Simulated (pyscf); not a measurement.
•O–PH–OH + H₂ → •O–PH–OH + H₂ (concerted two-bond exchange; doublet surface; H–O, H–H broken, H–O, H–H formed). PySCF, gas phase, ωB97X-D3(BJ)/def2-SVP geometries. Energies in kcal/mol from the separated reactants.

```csv
level,barrier,reaction energy
PBE/def2-TZVP,[?],0.0
r²SCAN/def2-TZVP,32.1,0.0
B3LYP-D3(BJ)/def2-TZVP,35.1,0.0
PBE0-D3(BJ)/def2-TZVP,[?],0.0
M06-2X/def2-TZVP,38.0,0.0
HF/def2-TZVP,53.5,0.0
```

What belongs in the gaps?


- PBE/def2-TZVP, barrier: 29.7
- PBE0-D3(BJ)/def2-TZVP, barrier: 32.2

The functionals in the table span 8.4 kcal/mol in this barrier, from PBE to M06-2X. The same reactants have a lower exit, to HO–PH–OH + H• (barrier +30.5 kcal/mol at ωB97M-D3(BJ)/def2-TZVP, against +36.7 kcal/mol here). This is the saddle that the search found; another between the same sides may lie lower.
